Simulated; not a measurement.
Geometry optimisation, RKS PBE-D4/def2-SVP.

Input file:

```yaml
crystal:
  periodic: [false, false, false]
  atoms:
    - { symbol: C, position_ang: [1.20212, 1.21158, 0.57008] }
    - { symbol: C, position_ang: [0.64556, 0.15126, 0.0128] }
    - { symbol: "N", position_ang: [0.63936, -1.08145, -0.19175] }
    - { symbol: C, position_ang: [0.8121, -1.90436, -1.19317] }
    - { symbol: H, position_ang: [2.23497, 1.19528, 0.9197] }
    - { symbol: H, position_ang: [0.68909, 2.17061, 0.73901] }
    - { symbol: H, position_ang: [0.37521, -2.89761, -1.10683] }
    - { symbol: H, position_ang: [1.07446, -1.58056, -2.20846] }
total_charge: -1
basis:
  gaussian: { orbitals: def2-SVP }
hamiltonian:
  xc: pbe
  dispersion: d4
relax:
  f_tol: 0.015
  max_steps: 40
```

Command:

```bash
$ dft run input.yaml --threads 1 --pin off --max-ram 2048MiB --backend cpu --events-out ev --progress --plain --runs-dir out
```

**Question.** Where does it end, and by what steps?

**Answer.** The forces met the threshold. Limits of this set-up: an anion without diffuse functions, the dipole of an ion depends on the origin. After 11 steps the energy has fallen by 0.159 eV; H7 moved furthest, 0.22 Å.

```json
{"step": "0", "energy less start (eV)": "0.0000", "largest force component (eV/Å)": "1.114", "accepted": "yes"}
{"step": "1", "energy less start (eV)": "-0.0993", "largest force component (eV/Å)": "0.642", "accepted": "yes"}
{"step": "2", "energy less start (eV)": "-0.1163", "largest force component (eV/Å)": "0.382", "accepted": "yes"}
{"step": "3", "energy less start (eV)": "-0.1392", "largest force component (eV/Å)": "0.291", "accepted": "yes"}
{"step": "4", "energy less start (eV)": "-0.1489", "largest force component (eV/Å)": "0.262", "accepted": "yes"}
{"step": "5", "energy less start (eV)": "-0.1548", "largest force component (eV/Å)": "0.260", "accepted": "yes"}
{"step": "6", "energy less start (eV)": "-0.1386", "largest force component (eV/Å)": "0.394", "accepted": "no"}
{"step": "7", "energy less start (eV)": "-0.1584", "largest force component (eV/Å)": "0.070", "accepted": "yes"}
{"step": "8", "energy less start (eV)": "-0.1591", "largest force component (eV/Å)": "0.097", "accepted": "yes"}
{"step": "9", "energy less start (eV)": "-0.1593", "largest force component (eV/Å)": "0.021", "accepted": "yes"}
{"step": "10", "energy less start (eV)": "-0.1594", "largest force component (eV/Å)": "0.023", "accepted": "yes"}
{"step": "11", "energy less start (eV)": "-0.1595", "largest force component (eV/Å)": "0.013", "accepted": "yes"}
```

```xyz
8
Properties=species:S:1:pos:R:3
C 1.202 1.205 0.577
C 0.459 0.204 0.036
N 0.530 -1.048 -0.211
C 0.771 -1.883 -1.200
H 2.267 1.073 0.893
H 0.791 2.223 0.729
H 0.579 -2.966 -1.062
H 1.074 -1.545 -2.220
```

The run took 11 s on 1 thread of AMD EPYC 9R45 96-Core Processor (Zen 5) (shared host), peak memory 0.14 GiB.
